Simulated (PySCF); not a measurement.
# C5H10 (trans-2-pentene) at 6 levels

Aim: a comparison of 6 runs (HF/STO-3G, HF/3-21G, B3LYP/6-31G*, B2PLYP/cc-pVDZ, wB97M-V/cc-pVDZ, SCS-MP2/cc-pVDZ) of C5H10 (trans-2-pentene). Input form: a Python script.

The calculation is run with PySCF 2.14.0.

### 1 The molecule

C5H10: 15 atoms, total charge 0, spin state singlet. As SMILES, `C/C=C/CC`. Geometry: relaxed at GFN2-xTB. This is one conformer, not always the lowest.

Bond lengths: C1–C2 1.493 Å, C2–C3 1.322 Å, C3–C4 1.496 Å, C4–C5 1.528 Å, C1–H6 1.087 Å, C1–H7 1.090 Å, C1–H8 1.090 Å, C2–H9 1.083 Å, C3–H10 1.083 Å, C4–H11 1.095 Å, C4–H12 1.092 Å, C5–H13 1.088 Å, C5–H14 1.088 Å, C5–H15 1.088 Å. Some angles: C1–C2–C3 124.8°, C2–C3–C4 124.9°, C3–C4–C5 111.4°, C1–C2–H9 115.2°, C3–C2–H9 119.9°, C2–C1–H6 111.1°, C2–C1–H7 110.3°, C2–C1–H8 110.2°, C2–C3–H10 119.9°, C4–C3–H10 115.2°.

### 2 The energy at HF/STO-3G (run 1)

The input, run.py:

```python
from pyscf import gto, scf

molecule = gto.M(
    atom='''
C   -0.864920  -2.127420   1.142140
C    0.077310  -1.209260   0.436640
C   -0.283860  -0.142680  -0.256070
C    0.658780   0.777810  -0.965040
C    0.473880   2.224120  -0.507350
H   -1.891430  -1.781040   1.049190
H   -0.609560  -2.191720   2.199430
H   -0.795040  -3.132040   0.724930
H    1.125030  -1.474000   0.513930
H   -1.331430   0.121850  -0.332380
H    0.471460   0.721100  -2.042530
H    1.688570   0.462270  -0.786070
H   -0.542910   2.558680  -0.702370
H    1.160350   2.882590  -1.035130
H    0.663780   2.309750   0.560680
''',
    basis='sto-3g',
    verbose=3,
    max_memory=1860,
    charge=0,
)

hf = scf.RHF(molecule)
hf.conv_tol = 1e-10
hf.kernel()
if not hf.converged:
    hf = hf.newton().run(hf.mo_coeff, hf.mo_occ)

etot = hf.e_tot
print(f'total energy: {etot:.8f} hartree')
```

Run with:

```
$ OMP_NUM_THREADS=1 python run.py
```

What it wrote:

```text
converged SCF energy = -192.824337561089
total energy: -192.82433756 hartree
```

It took 1 s on 1 thread of Intel Xeon at 2.70GHz, shared host; peak memory 0.1 GiB.

### 3 The energy at HF/3-21G (run 2)

The input, run.py:

```python
from pyscf import gto

mol = gto.M(
    atom='''
C       -0.864920      -2.127420       1.142140
C        0.077310      -1.209260       0.436640
C       -0.283860      -0.142680      -0.256070
C        0.658780       0.777810      -0.965040
C        0.473880       2.224120      -0.507350
H       -1.891430      -1.781040       1.049190
H       -0.609560      -2.191720       2.199430
H       -0.795040      -3.132040       0.724930
H        1.125030      -1.474000       0.513930
H       -1.331430       0.121850      -0.332380
H        0.471460       0.721100      -2.042530
H        1.688570       0.462270      -0.786070
H       -0.542910       2.558680      -0.702370
H        1.160350       2.882590      -1.035130
H        0.663780       2.309750       0.560680
''',
    max_memory=1860,
    charge=0,
    verbose=3,
    basis='3-21g',
    spin=0,
)

calc0 = mol.RHF()
calc0.conv_tol = 1e-10
calc0.kernel()
if not calc0.converged:
    calc0 = calc0.newton().run(calc0.mo_coeff, calc0.mo_occ)

e_final = calc0.e_tot
print('Final energy', e_final)
```

Run with:

```
$ OMP_NUM_THREADS=1 python run.py
```

What it wrote:

```text
converged SCF energy = -194.064723492636
Final energy -194.06472349263578
```

Wall time 1.5 s (1 thread of Intel Xeon at 2.70GHz, shared host); peak memory 0.14 GiB.

Runs 3 to 5 aren't shown in full; the table further down has their settings and results.

### 4 A single-point energy at SCS-MP2/cc-pVDZ (run 6)

The input, input.xyz:

```xyz
15
C5H10
C     -0.864920    -2.127420     1.142140
C      0.077310    -1.209260     0.436640
C     -0.283860    -0.142680    -0.256070
C      0.658780     0.777810    -0.965040
C      0.473880     2.224120    -0.507350
H     -1.891430    -1.781040     1.049190
H     -0.609560    -2.191720     2.199430
H     -0.795040    -3.132040     0.724930
H      1.125030    -1.474000     0.513930
H     -1.331430     0.121850    -0.332380
H      0.471460     0.721100    -2.042530
H      1.688570     0.462270    -0.786070
H     -0.542910     2.558680    -0.702370
H      1.160350     2.882590    -1.035130
H      0.663780     2.309750     0.560680
```

The input, job.py:

```python
from pyscf import gto, scf, mp

molecule = gto.M(
    atom='input.xyz',
    verbose=3,
    basis='cc-pvdz',
    max_memory=1860,
)

hf = scf.RHF(molecule)
hf.conv_tol = 1e-10
hf.kernel()
if not hf.converged:
    hf = hf.newton().run(hf.mo_coeff, hf.mo_occ)

pt = mp.MP2(hf, frozen=5).run()
etot = hf.e_tot + 1.2 * pt.e_corr_os + pt.e_corr_ss / 3
print(f'total energy: {etot:.8f} hartree')
```

Run with:

```
$ OMP_NUM_THREADS=1 python job.py
```

What it wrote:

```text
converged SCF energy = -195.160261419672
E(RMP2) = -195.862983706803  E_corr = -0.70272228713067
E(SCS-RMP2) = -195.863695908675  E_corr = -0.703434489002357
total energy: -195.86369591 hartree
```

It took 5.4 s on 1 thread of Intel Xeon at 2.70GHz, shared host; peak memory 0.41 GiB.

### 5 The series

```
run                               level  integration grid  frozen core orbitals  nlc grid  energy (Eh)  dipole moment (D) of the reference  HOMO energy (eV)  LUMO energy (eV)  wall time
  1                           HF/STO-3G                 –                     –         –  -192.824338                                0.01             -7.92              8.92        1 s
  2                            HF/3-21G                 –                     –         –  -194.064723                                0.04             -9.28              5.37      1.5 s
  3  B3LYP/6-31G* (spherical functions)                 5                     –         –  -196.535338                                0.05             -6.41              1.04       32 s
  4                      B2PLYP/cc-pVDZ                 5                     5         –  -196.299309                                0.06             -7.70              2.51       38 s
  5                     wB97M-V/cc-pVDZ                 5                     –         1  -196.414365                                0.06             -9.04              3.14    4.1 min
  6                     SCS-MP2/cc-pVDZ                 –                     5         –  -195.863696                                0.06             -9.29              4.91      5.4 s
```

### 6 What came out

| quantity | value |
| --- | --- |
| run 6: total energy | -195.86370 Eh |
| run 6: dipole moment (Hartree–Fock density) | 0.06 D |
| run 6: HOMO energy (Hartree–Fock orbitals) | -9.29 eV |
| run 6: LUMO energy (Hartree–Fock orbitals) | 4.91 eV |
| run 6: HOMO–LUMO gap (Hartree–Fock orbitals) | 14.20 eV |
| run 6: correlation energy (5 core orbitals frozen) | -703.4 mEh |

Among the runs that give it from their own density at one geometry, the dipole moment runs from 0.01 D (HF/STO-3G) to 0.06 D (wB97M-V/cc-pVDZ). The two ends differ in method and basis. Among the like runs compared (one geometry, species and surroundings), the HOMO–LUMO gap runs from 7.45 eV (B3LYP/6-31G*) to 16.85 eV (HF/STO-3G). Totals of different functionals can't be ranked against each other. In run 1 the basis is minimal, so dipoles, gaps and forces are rough. All runs together took 5.4 min, the longest 4.1 min.
